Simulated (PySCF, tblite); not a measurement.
# C₄H₆: deprotonation, NMR shifts, electronic excitations

Aim: compute the deprotonation, NMR shifts, electronic excitations of C₄H₆ (`C=C=CC`).

Programs: tblite 0.8.0 and PySCF 2.14.0, with routines of our own; each step states its level. All values are computed. Atoms count from 0.

## (1) The starting structure

10 atoms, charge 0, multiplicity 1; geometry from: start built from the parent or by distance geometry.

## (2) Relaxing the molecule with GFN2-xTB

Job settings and geometry (Å):

```
{"job": {"kind": "relax", "xc": "GFN2-xTB", "basis": "xTB"}, "charge": 0, "multiplicity": 1}
C      2.014100     0.283300    -0.051800
C      0.789800    -0.202200    -0.207800
C     -0.387200    -0.700300    -0.308600
C     -1.495300     0.164700     0.209800
H      2.513000     0.035100     0.856700
H      2.330500     0.906800    -0.858100
H     -0.504900    -1.624900    -0.795000
H     -2.361100     0.080300    -0.438200
H     -1.696900    -0.147600     1.268400
H     -1.184300     1.214100     0.279600
```

Started as:

```
OMP_NUM_THREADS=1 python redox_run.py task.json out
```

The driver reads the jobs from task.json and runs them one after another.

The log of the run:

```text
step      E/eV     max force
  0    -313.79674    2.995
  1    -313.81410    5.365
  2    -313.93012    1.087
  3    -313.95902    0.603
  4    -314.00900    0.720
  5    -314.05095    0.626
  6    -314.05800    0.248
  7    -314.06226    0.185
  8    -314.06496    0.213
  9    -314.06725    0.144
 10    -314.06875    0.129
 11    -314.07040    0.183
 12    -314.07224    0.232
 13    -314.07437    0.182
 14    -314.07654    0.136
 15    -314.07856    0.133
 16    -314.08042    0.169
 17    -314.08220    0.152
 18    -314.08408    0.136
 19    -314.08640    0.141
 20    -314.08916    0.194
 21    -314.09175    0.186
 22    -314.09338    0.084
 23    -314.09408    0.066
 24    -314.09451    0.072
 25    -314.09486    0.071
 26    -314.09504    0.034
 27    -314.09513    0.032
 28    -314.09524    0.040
 29    -314.09546    0.075
 30    -314.09587    0.106
 31    -314.09654    0.110
 32    -314.09740    0.093
 33    -314.09826    0.094
 34    -314.09910    0.093
 35    -314.10004    0.129
 36    -314.10099    0.110
 37    -314.10161    0.071
 38    -314.10197    0.059
 39    -314.10230    0.077
 40    -314.10266    0.083
 41    -314.10308    0.063
 42    -314.10347    0.057
 43    -314.10376    0.052
 44    -314.10412    0.061
 45    -314.10475    0.073
 46    -314.10521    0.048
 47    -314.10543    0.038
 48    -314.10556    0.028
 49    -314.10567    0.043
 50    -314.10579    0.036
 51    -314.10591    0.025
 52    -314.10595    0.021
 53    -314.10599    0.016
 54    -314.10602    0.015
 55    -314.10604    0.010
 56    -314.10605    0.009
```

Relaxation path: (not every step is listed)

```tsv
step	energy from step 0 (eV)	largest force (eV/Å)
0	0.0000	2.9953
1	-0.0174	5.3654
2	-0.1334	1.0868
3	-0.1623	0.6027
4	-0.2123	0.7199
5	-0.2542	0.6263
6	-0.2613	0.2484
7	-0.2655	0.1847
8	-0.2682	0.2132
12	-0.2755	0.2324
16	-0.2837	0.1694
20	-0.2924	0.1941
24	-0.2978	0.0716
28	-0.2985	0.0395
32	-0.3007	0.0929
36	-0.3043	0.1102
40	-0.3059	0.0835
44	-0.3074	0.0607
48	-0.3088	0.0285
51	-0.3092	0.0255
52	-0.3092	0.0214
53	-0.3093	0.0159
54	-0.3093	0.0152
55	-0.3093	0.0100
56	-0.3093	0.0088
```

Distances of close pairs at the start and the end, largest changes first:

```tsv
bond	before (Å)	after (Å)	change (Å)
C3–H8	1.122	1.090	-0.032
C2–H6	1.051	1.083	+0.032
C0–C1	1.326	1.295	-0.032
C1–C2	1.282	1.297	+0.014
C0–H4	1.066	1.079	+0.013
C0–H5	1.067	1.079	+0.012
C3–H9	1.097	1.087	-0.010
C3–H7	1.085	1.090	+0.005
```

The next job starts from the end point, and lists it.

## (3) Vibrational analysis with GFN2-xTB

Job settings and geometry (Å):

```
{"job": {"kind": "ir", "xc": "GFN2-xTB", "basis": "xTB"}, "charge": 0, "multiplicity": 1}
C      2.064007     0.286056    -0.132502
C      0.855398    -0.176336    -0.167833
C     -0.359432    -0.628398    -0.195802
C     -1.565474     0.155108     0.229536
H      2.693936     0.165493     0.735067
H      2.500874     0.805187    -0.971374
H     -0.549160    -1.635460    -0.546959
H     -2.264664     0.245070    -0.601794
H     -2.076225    -0.357620     1.044380
H     -1.281494     1.150209     0.562226
```

The log of the run:

```text
mode    cm-1     km/mol
  1     146.8      0.52
  2     185.9      0.65
  3     302.9      1.32
  4     513.4      4.60
  5     523.8      1.53
  6     850.4     33.48
  7     856.4     11.38
  8     925.5     12.38
  9     968.9      0.03
 10    1041.0      2.71
 11    1074.2      3.49
 12    1170.8      1.19
 13    1328.1      9.59
 14    1395.7      0.78
 15    1447.1     10.82
 16    1480.8      3.80
 17    1491.5      1.15
 18    2101.0     87.19
 19    2995.5     33.91
 20    3009.1     38.65
 21    3024.6     20.75
 22    3048.2     42.85
 23    3068.1     24.82
 24    3072.2     24.76
ZPE 215.460  H(298)-E 231.681  G(298)-E 144.181 kJ/mol  S 293.48 J/(mol K)
```

Which atoms move in the most intense modes:

```tsv
cm⁻¹	km/mol	atoms
850	33.5	H5 39 %, H4 37 %, C0 21 %
2101	87.2	C1 67 %, C2 17 %, C0 15 %
2996	33.9	H7 51 %, H8 41 %
3009	38.6	H8 53 %, H7 42 %
3025	20.8	H6 86 %
3048	42.9	H9 87 %
3068	24.8	H5 49 %, H4 46 %
3072	24.8	H4 47 %, H5 43 %
```

## (4) Geometry optimisation at PBE0-D3(BJ)/ma-def2-SVP

The job, as its differences from that of step 3:

```diff
@@ -1,2 +1,2 @@
-{"job": {"kind": "ir", "xc": "GFN2-xTB", "basis": "xTB"}, "charge": 0, "multiplicity": 1}
+{"job": {"xc": "PBE0", "basis": "ma-def2-SVP", "d3": "d3bj", "grid": 1, "kind": "geom"}, "charge": 0, "multiplicity": 1}
 C      2.064007     0.286056    -0.132502
```

The log of the run:

```text
step   0  E = -155.67037270  max force = 0.016955
step   1  E = -155.67192107  max force = 0.002741
step   2  E = -155.67193547  max force = 0.000205
optimisation converged
```

Wall time 7.4 s (1 thread of Arm Neoverse V2, shared host).

Relaxation path:

```tsv
step	energy from step 0 (eV)	largest force component (eV/Å)
0	0.0000	0.8719
1	-0.0421	0.1409
2	-0.0425	0.0105
```

Close pairs (by a distance rule), those that changed most:

```tsv
bond	before (Å)	after (Å)	change (Å)
C0–H4	1.079	1.096	+0.017
C0–H5	1.079	1.096	+0.017
C2–H6	1.083	1.099	+0.016
C0–C1	1.295	1.310	+0.015
C1–C2	1.297	1.311	+0.014
C3–H8	1.090	1.102	+0.012
C3–H7	1.090	1.102	+0.012
C3–H9	1.087	1.099	+0.012
```

The final coordinates are the input of the step that follows.

```tsv
at the end point	value
point group (found at 0.08 Å tolerance)	Cs
rotational constants (GHz, main isotopes)	34.683, 4.160, 3.907
dipole moment (D)	0.48
```

## (5) Harmonic vibrations (C4H6): PBE0-D3(BJ)/ma-def2-SVP

Job settings and geometry (Å):

```
{"job": {"xc": "PBE0", "basis": "ma-def2-SVP", "d3": "d3bj", "grid": 2, "kind": "hessian"}, "charge": 0, "multiplicity": 1}
C      2.092590     0.285347    -0.138525
C      0.864071    -0.167563    -0.165656
C     -0.366696    -0.618245    -0.191237
C     -1.582503     0.150949     0.233433
H      2.727008     0.158516     0.745636
H      2.527383     0.805890    -0.998921
H     -0.522172    -1.643878    -0.553732
H     -2.297756     0.243034    -0.600108
H     -2.106602    -0.367280     1.053001
H     -1.319655     1.161136     0.575978
```

The log of the run:

```text
coarse grid: 8064 points
cycle   1  E = -155.6252938237  dE =  2.786e-01  |g| = 2.687e-01  |ddm| = 3.820e+00
cycle   2  E = -155.6283189807  dE = -3.025e-03  |g| = 2.578e-01  |ddm| = 6.767e-01
cycle   3  E = -155.6474071451  dE = -1.909e-02  |g| = 2.002e-02  |ddm| = 3.504e-01
cycle   4  E = -155.6474134444  dE = -6.299e-06  |g| = 1.923e-02  |ddm| = 4.216e-02
cycle   5  E = -155.6475098745  dE = -9.643e-05  |g| = 3.563e-03  |ddm| = 2.389e-02
cycle   6  E = -155.6475131659  dE = -3.291e-06  |g| = 8.406e-04  |ddm| = 4.693e-03
final grid: 77064 points
cycle   7  E = -155.6719552887  dE = -1.396e-05  |g| = 5.230e-03  |ddm| = 3.565e-02
cycle   8  E = -155.6719551914  dE =  9.738e-08  |g| = 5.336e-03  |ddm| = 1.209e-02
cycle   9  E = -155.6719630342  dE = -7.843e-06  |g| = 2.783e-04  |ddm| = 6.201e-03
cycle  10  E = -155.6719630510  dE = -1.682e-08  |g| = 1.187e-04  |ddm| = 4.486e-04
cycle  11  E = -155.6719630544  dE = -3.440e-09  |g| = 4.223e-05  |ddm| = 1.635e-04
cycle  12  E = -155.6719630549  dE = -4.828e-10  |g| = 8.610e-06  |ddm| = 5.971e-05
cycle  13  E = -155.6719630549  dE = -1.893e-11  |g| = 1.546e-06  |ddm| = 1.542e-05
converged SCF energy = -155.6719630549

mode    cm-1
  1     163.4
  2     209.7
  3     340.1
  4     541.7
  5     573.5
  6     871.1
  7     890.0
  8     890.8
  9     998.1
 10    1042.7
 11    1082.9
 12    1154.8
 13    1340.2
 14    1387.0
 15    1446.9
 16    1453.2
 17    1488.4
 18    2091.5
 19    3049.6
 20    3129.9
 21    3143.6
 22    3149.6
 23    3172.2
 24    3236.0
ZPE 220.395  H(298)-E 236.168  G(298)-E 149.584 kJ/mol  S 290.40 J/(mol K)
```

Run time: 1.8 min. Hardware: 1 thread of Arm Neoverse V2, shared host; peak memory 1.5 GiB.

Zero-point energy 220.40 kJ/mol (xTB gave 215.46).

## (6) Single point (C4H6): wB97X-D3(BJ)/ma-def2-TZVP

Geometry: PBE0-D3(BJ)/ma-def2-SVP.

The job, as its differences from that of step 5:

```diff
@@ -1,2 +1,2 @@
-{"job": {"xc": "PBE0", "basis": "ma-def2-SVP", "d3": "d3bj", "grid": 2, "kind": "hessian"}, "charge": 0, "multiplicity": 1}
+{"job": {"kind": "sp", "xc": "wB97X", "basis": "ma-def2-TZVP", "d3": "d3bj", "grid": 2}, "charge": 0, "multiplicity": 1}
 C      2.092590     0.285347    -0.138525
```

The log of the run:

```text
coarse grid: 8064 points
cycle   1  E = -156.1073972362  dE =  4.438e-01  |g| = 1.918e-01  |ddm| = 2.354e+00
cycle   2  E = -156.1191725571  dE = -1.178e-02  |g| = 7.471e-02  |ddm| = 4.180e-01
cycle   3  E = -156.1205564361  dE = -1.384e-03  |g| = 3.573e-02  |ddm| = 1.357e-01
cycle   4  E = -156.1208902304  dE = -3.338e-04  |g| = 1.033e-02  |ddm| = 4.906e-02
cycle   5  E = -156.1209177664  dE = -2.754e-05  |g| = 2.621e-03  |ddm| = 1.379e-02
cycle   6  E = -156.1209202700  dE = -2.504e-06  |g| = 4.896e-04  |ddm| = 6.132e-03
final grid: 77064 points
cycle   7  E = -156.1083967136  dE = -2.686e-05  |g| = 1.981e-03  |ddm| = 7.512e-02
cycle   8  E = -156.1083973743  dE = -6.607e-07  |g| = 1.124e-03  |ddm| = 4.221e-03
cycle   9  E = -156.1083976547  dE = -2.804e-07  |g| = 1.922e-04  |ddm| = 9.798e-04
cycle  10  E = -156.1083976636  dE = -8.942e-09  |g| = 9.446e-05  |ddm| = 3.393e-04
converged SCF energy = -156.1083976636
```

It took 6.7 s on 1 thread of Arm Neoverse V2, shared host; peak memory 0.63 GiB.

Orbitals, density, ELF and potential are computed afterwards from the orbital file.

Frontier orbitals at wB97X/ma-def2-TZVP, with the share of their density that lies nearest to each atom:

```tsv
orbital	energy (eV)	lies on
HOMO	-9.59	C1, C2 about 36 % each
LUMO	1.24	H6, H7, H8 about 20 % each; H9 13 %; H4, H5 about 9 % each
```

ELF in a plane through or near 6 of the atoms.

Ten even steps from '0' (0.00) to '9' (1.00):
```
0000000000000000000000000000
0000000000000000000000000000
0000000000000000000000000000
0000000000000000000000000000
0000000000000003786100000000
0000000012310019999510000000
0000001235651019999510000000
0000013457873007998420000000
0000025547885103753441000000
0000136363964546614663000000
0000125416743854974652000000
0000014679835716663321000000
0000013678754557740000000000
0000002566421599981000000000
0000000232000699993000000000
0000000000000599982000000000
0000000000000036420000000000
0000000000000000000000000000
0000000000000000000000000000
0000000000000000000000000000
```
The map spans 10.5 Å across and 8.6 Å up, centred on the molecule. Atoms in the plane (x, y in Å): C0 (-2.1, 0.1), C1 (-0.9, -0.3), C2 (0.4, -0.6), C3 (1.6, 0.3), H6 (0.6, -1.7), H9 (1.3, 1.4).

On the surface of density 0.002 e/bohr³ the electrostatic potential runs from -0.69 V near C0 to 0.87 V near H4.

## (7) Optimising the geometry with GFN2-xTB

This step treats C₄H₅−, `C=[C-]C=C`.

Job settings and geometry (Å):

```
{"job": {"kind": "relax", "xc": "GFN2-xTB", "basis": "xTB"}, "charge": -1, "multiplicity": 1}
C      2.108800     0.279200    -0.143800
C      0.853300    -0.158900    -0.188700
C     -0.349200    -0.625900    -0.188000
C     -1.585000     0.165600     0.212800
H      2.723800     0.154700     0.757000
H      2.516400     0.804200    -1.007700
H     -0.521700    -1.638000    -0.564700
H     -2.095200    -0.358300     1.058000
H     -1.310600     1.154300     0.574700
```

The log of the run:

```text
step      E/eV     max force
  0    -302.91822    3.165
  1    -302.99403    4.494
  2    -303.09337    0.685
  3    -303.12017    0.569
  4    -303.15802    0.643
  5    -303.18580    0.550
  6    -303.21740    0.546
  7    -303.25217    0.471
  8    -303.27662    0.466
  9    -303.30063    0.513
 10    -303.31841    0.417
 11    -303.33325    0.391
 12    -303.34460    0.317
 13    -303.35326    0.229
 14    -303.36007    0.244
 15    -303.36626    0.291
 16    -303.37186    0.391
 17    -303.38099    0.413
 18    -303.39406    0.379
 19    -303.41036    0.446
 20    -303.42420    0.406
 21    -303.44933    0.546
 22    -303.46152    0.573
 23    -303.48239    0.382
 24    -303.49290    0.256
 25    -303.49745    0.198
 26    -303.50309    0.367
 27    -303.50813    0.431
 28    -303.51210    0.306
 29    -303.51453    0.184
 30    -303.51647    0.168
 31    -303.51887    0.188
 32    -303.52100    0.191
 33    -303.52297    0.120
 34    -303.52474    0.100
 35    -303.52647    0.100
 36    -303.52820    0.121
 37    -303.52970    0.119
 38    -303.53080    0.096
 39    -303.53162    0.071
 40    -303.53226    0.062
 41    -303.53273    0.064
 42    -303.53306    0.046
 43    -303.53331    0.039
 44    -303.53354    0.035
 45    -303.53378    0.042
 46    -303.53396    0.038
 47    -303.53408    0.032
 48    -303.53417    0.040
 49    -303.53425    0.040
 50    -303.53433    0.025
 51    -303.53436    0.018
 52    -303.53438    0.014
 53    -303.53440    0.015
 54    -303.53442    0.018
 55    -303.53444    0.015
 56    -303.53446    0.016
 57    -303.53449    0.016
 58    -303.53454    0.025
 59    -303.53462    0.034
 60    -303.53470    0.029
 61    -303.53474    0.010
 62    -303.53474    0.003
```

Along the way: (not every step is listed)

```tsv
step	energy from step 0 (eV)	largest force (eV/Å)
0	0.0000	3.1655
1	-0.0758	4.4941
2	-0.1751	0.6852
3	-0.2019	0.5686
4	-0.2398	0.6434
5	-0.2676	0.5496
6	-0.2992	0.5460
7	-0.3339	0.4708
8	-0.3584	0.4660
12	-0.4264	0.3170
16	-0.4536	0.3912
20	-0.5060	0.4062
24	-0.5747	0.2561
28	-0.5939	0.3062
32	-0.6028	0.1913
36	-0.6100	0.1209
40	-0.6140	0.0617
44	-0.6153	0.0354
48	-0.6159	0.0403
52	-0.6162	0.0143
56	-0.6162	0.0156
57	-0.6163	0.0164
58	-0.6163	0.0249
59	-0.6164	0.0342
60	-0.6165	0.0286
61	-0.6165	0.0103
62	-0.6165	0.0035
```

Distances of close pairs at the start and the end, largest changes first:

```tsv
bond	before (Å)	after (Å)	change (Å)
C2–C3	1.521	1.364	-0.157
C1–C2	1.290	1.387	+0.097
C3–H7	1.118	1.085	-0.032
C0–H4	1.098	1.114	+0.017
C0–C1	1.330	1.314	-0.016
C2–H6	1.094	1.101	+0.007
C0–H5	1.090	1.096	+0.006
C3–H8	1.088	1.082	-0.006
```

The final coordinates are the input of the step that follows.

## (8) Vibrational analysis with GFN2-xTB

Job settings and geometry (Å):

```
{"job": {"kind": "ir", "xc": "GFN2-xTB", "basis": "xTB"}, "charge": -1, "multiplicity": 1}
C      2.054760     0.285220    -0.261423
C      0.824987     0.009677    -0.634227
C     -0.309313    -0.542960    -0.058993
C     -1.376516     0.081027     0.518035
H      2.494482     0.121494     0.749323
H      2.783250     0.720772    -0.955220
H     -0.458892    -1.604303    -0.308867
H     -2.319158    -0.427827     0.692154
H     -1.353054     1.133760     0.768836
```

The log of the run:

```text
mode    cm-1     km/mol
  1     155.8      2.70
  2     259.8     38.63
  3     409.6     13.14
  4     500.5     24.12
  5     600.6      7.35
  6     687.0      3.23
  7     815.3      4.43
  8     915.9      5.82
  9     950.9     12.77
 10    1051.7     64.50
 11    1085.2     51.02
 12    1284.2      2.25
 13    1417.9    263.78
 14    1495.1     92.48
 15    1574.3    104.20
 16    1775.9    115.47
 17    2543.0    573.27
 18    2813.5    328.96
 19    2839.2    416.42
 20    2967.6    291.47
 21    3017.7    170.64
ZPE 174.420  H(298)-E 190.014  G(298)-E 104.324 kJ/mol  S 287.41 J/(mol K)
```

The strongest bands and the atoms that carry them (share of the mass-weighted mode):

```tsv
cm⁻¹	km/mol	atoms
1418	263.8	H7 35 %, H8 23 %, C2 21 %
1574	104.2	C2 31 %, C3 29 %
1776	115.5	C1 58 %, C0 26 %, C2 14 %
2543	573.3	H4 91 %
2814	329.0	H6 87 %
2839	416.4	H5 85 %
2968	291.5	H7 91 %
3018	170.6	H8 92 %
```

## (9) Optimising the geometry at PBE0-D3(BJ)/ma-def2-SVP

This step treats C4H5−, `C=[C-]C=C`.

The job, as its differences from that of step 8:

```diff
@@ -1,2 +1,2 @@
-{"job": {"kind": "ir", "xc": "GFN2-xTB", "basis": "xTB"}, "charge": -1, "multiplicity": 1}
+{"job": {"xc": "PBE0", "basis": "ma-def2-SVP", "d3": "d3bj", "grid": 1, "kind": "geom"}, "charge": -1, "multiplicity": 1}
 C      2.054760     0.285220    -0.261423
```

The log of the run:

```text
step   0  E = -155.04276092  max force = 0.022972
step   1  E = -155.04579279  max force = 0.001535
step   2  E = -155.04609838  max force = 0.001958
step   3  E = -155.04616566  max force = 0.000609
step   4  E = -155.04617190  max force = 0.000259
optimisation converged
```

Wall time 9.9 s (1 thread of Arm Neoverse V2, shared host).

The steps of the relaxation:

```tsv
step	energy from step 0 (eV)	largest force component (eV/Å)
0	0.0000	1.1813
1	-0.0825	0.0789
2	-0.0908	0.1007
3	-0.0926	0.0313
4	-0.0928	0.0133
```

Distances of close pairs at the start and the end, largest changes first:

```tsv
bond	before (Å)	after (Å)	change (Å)
C0–C1	1.314	1.340	+0.026
C1–C2	1.387	1.409	+0.022
C3–H8	1.082	1.095	+0.013
C2–C3	1.364	1.376	+0.011
C3–H7	1.085	1.095	+0.010
C0–H5	1.096	1.103	+0.007
C2–H6	1.101	1.106	+0.005
C0–H4	1.114	1.115	+0.001
```

The final coordinates are the input of the step that follows.

```tsv
at the end point	value
point group (found at 0.08 Å tolerance)	C1
rotational constants (GHz, main isotopes)	32.111, 4.717, 4.414
```

## (10) Harmonic vibrations (C₄H₅−, C=[C-]C=C, multiplicity 1): PBE0-D3(BJ)/ma-def2-SVP

Job settings and geometry (Å):

```
{"job": {"xc": "PBE0", "basis": "ma-def2-SVP", "d3": "d3bj", "grid": 2, "kind": "hessian"}, "charge": -1, "multiplicity": 1}
C      2.020248     0.302028    -0.283056
C      0.821310    -0.003605    -0.796974
C     -0.314573    -0.535817    -0.154920
C     -1.324753     0.077818     0.548790
H      2.281395     0.152300     0.790603
H      2.835654     0.735137    -0.886333
H     -0.447873    -1.620541    -0.324448
H     -2.206987    -0.481884     0.876305
H     -1.317454     1.158348     0.728841
```

The log of the run:

```text
coarse grid: 7448 points
cycle   1  E = -154.9299546281  dE =  2.768e-01  |g| = 4.952e-01  |ddm| = 3.508e+00
cycle   2  E = -154.8230122082  dE =  1.069e-01  |g| = 7.648e-01  |ddm| = 1.416e+01
cycle   3  E = -155.0172225440  dE = -1.942e-01  |g| = 1.248e-01  |ddm| = 1.308e+01
cycle   4  E = -155.0209028593  dE = -3.680e-03  |g| = 4.722e-02  |ddm| = 3.002e-01
cycle   5  E = -155.0214985976  dE = -5.957e-04  |g| = 8.003e-03  |ddm| = 1.946e-01
cycle   6  E = -155.0215158259  dE = -1.723e-05  |g| = 2.952e-03  |ddm| = 4.679e-02
cycle   7  E = -155.0215183187  dE = -2.493e-06  |g| = 6.462e-04  |ddm| = 2.808e-02
final grid: 71696 points
cycle   8  E = -155.0461878231  dE = -1.056e-05  |g| = 5.209e-03  |ddm| = 5.415e-02
cycle   9  E = -155.0461845489  dE =  3.274e-06  |g| = 6.203e-03  |ddm| = 3.104e-02
cycle  10  E = -155.0461963723  dE = -1.182e-05  |g| = 3.039e-04  |ddm| = 1.684e-02
cycle  11  E = -155.0461963885  dE = -1.620e-08  |g| = 1.788e-04  |ddm| = 8.653e-04
cycle  12  E = -155.0461963978  dE = -9.253e-09  |g| = 3.313e-05  |ddm| = 3.859e-04
cycle  13  E = -155.0461963981  dE = -2.582e-10  |g| = 1.786e-05  |ddm| = 1.349e-04
cycle  14  E = -155.0461963982  dE = -9.777e-11  |g| = 3.109e-06  |ddm| = 7.237e-05
converged SCF energy = -155.0461963982

mode    cm-1
  1     138.0
  2     276.7
  3     441.8
  4     597.1
  5     685.6
  6     727.7
  7     850.2
  8     916.1
  9     951.5
 10    1057.3
 11    1077.7
 12    1254.8
 13    1371.6
 14    1443.8
 15    1555.5
 16    1727.4
 17    2918.4
 18    3055.6
 19    3066.4
 20    3133.9
 21    3226.4
ZPE 182.272  H(298)-E 197.487  G(298)-E 112.178 kJ/mol  S 286.13 J/(mol K)
```

Wall time 77 s (1 thread of Arm Neoverse V2, shared host); peak memory 1.5 GiB.

Zero-point energy 182.27 kJ/mol (xTB gave 174.42).

## (11) Single point (C4H5−, C=[C-]C=C, multiplicity 1): wB97X-D3(BJ)/ma-def2-TZVP

Geometry: PBE0-D3(BJ)/ma-def2-SVP.

The job, as its differences from that of step 10:

```diff
@@ -1,2 +1,2 @@
-{"job": {"xc": "PBE0", "basis": "ma-def2-SVP", "d3": "d3bj", "grid": 2, "kind": "hessian"}, "charge": -1, "multiplicity": 1}
+{"job": {"kind": "sp", "xc": "wB97X", "basis": "ma-def2-TZVP", "d3": "d3bj", "grid": 2}, "charge": -1, "multiplicity": 1}
 C      2.020248     0.302028    -0.283056
```

The log of the run:

```text
coarse grid: 7448 points
cycle   1  E = -155.4233314980  dE =  3.784e-01  |g| = 4.135e-01  |ddm| = 2.265e+00
cycle   2  E = -155.4527186271  dE = -2.939e-02  |g| = 3.632e-01  |ddm| = 3.969e+00
cycle   3  E = -155.4873565183  dE = -3.464e-02  |g| = 4.937e-02  |ddm| = 2.365e+00
cycle   4  E = -155.4879926846  dE = -6.362e-04  |g| = 3.386e-02  |ddm| = 1.304e-01
cycle   5  E = -155.4883248815  dE = -3.322e-04  |g| = 4.234e-03  |ddm| = 1.147e-01
cycle   6  E = -155.4883469906  dE = -2.211e-05  |g| = 2.229e-03  |ddm| = 1.263e-01
cycle   7  E = -155.4883511349  dE = -4.144e-06  |g| = 9.418e-04  |ddm| = 8.204e-02
final grid: 71696 points
cycle   8  E = -155.4757085261  dE = -2.399e-05  |g| = 2.055e-03  |ddm| = 1.243e-01
cycle   9  E = -155.4757094934  dE = -9.673e-07  |g| = 1.341e-03  |ddm| = 3.432e-02
cycle  10  E = -155.4757099691  dE = -4.756e-07  |g| = 2.216e-04  |ddm| = 1.547e-02
cycle  11  E = -155.4757100278  dE = -5.875e-08  |g| = 1.007e-04  |ddm| = 1.536e-02
cycle  12  E = -155.4757100402  dE = -1.235e-08  |g| = 5.366e-05  |ddm| = 5.600e-03
cycle  13  E = -155.4757100468  dE = -6.641e-09  |g| = 1.844e-05  |ddm| = 6.240e-03
converged SCF energy = -155.4757100468
```

Wall time 6.8 s (1 thread of Arm Neoverse V2, shared host); peak memory 0.59 GiB.

[end of part 1 of 4]
